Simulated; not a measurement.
The input, for the program:

```yaml
crystal:
  periodic: [false, false, false]
  atoms:
    - {symbol: Al, position_ang: [-0.013537, -0.896832, 0.018422]}
    - {symbol: F, position_ang: [-0.014370, 0.607804, -0.976958]}
    - {symbol: F, position_ang: [0.033594, 0.665877, 0.950795]}
basis:
  gaussian: {orbitals: 6-31G, point_charges: [{charge: -1.00, position_ang: [4.193, 0.624, -0.801]}]}
magnetization: {spin_polarized: false, initial_magnetization: 3}
correlation: {active_space: {window: {electrons: 17, orbitals: 10}}}
nroots: 3
```

```sh
$ dft run in.yaml --threads 1 --pin off --events-out ev --progress --plain --max-ram 2393MiB
```

One thing in this input was set wrong on purpose, beside settings that are merely unusual. What is the gravest fault, and what does the program do?

Unknown input key. How the run ends: refused.
```
Error: YAML parse error: error: line 11 column 1: unknown field `nroots`, expected one of crystal, accuracy, basis, kpoints, hamiltonian, magnetization, projection, total_charge, correlation, batch, efield, external_charges, scf, relax, neb, saddle, md, ramp, phonons, dielectric, real_time, elastic, magnetic_configurations, gw, evaluate, workflow, output, checkpoint, execution
  --> <input>:11:1
   |
 9 | magnetization: {spin_polarized: false, initial_magnetization: 3}
10 | correlation: {active_space: {window: {electrons: 17, orbitals: 10…
11 | nroots: 3
   | ^ unknown field `nroots`, expected one of crystal, accuracy, basis, kpoints, hamiltonian, magnetization, projection, total_charge, correlation, batch, efield, external_charges, scf, relax, neb, saddle, md, ramp, phonons, dielectric, real_time, elastic, magnetic_configurations, gw, evaluate, workflow, output, checkpoint, execution
```

Timing: the run behind this (3 atoms in its input) lasted 0.03 s of wall time on one thread of Arm Neoverse V2. The host was shared with other jobs. The program was a development build.
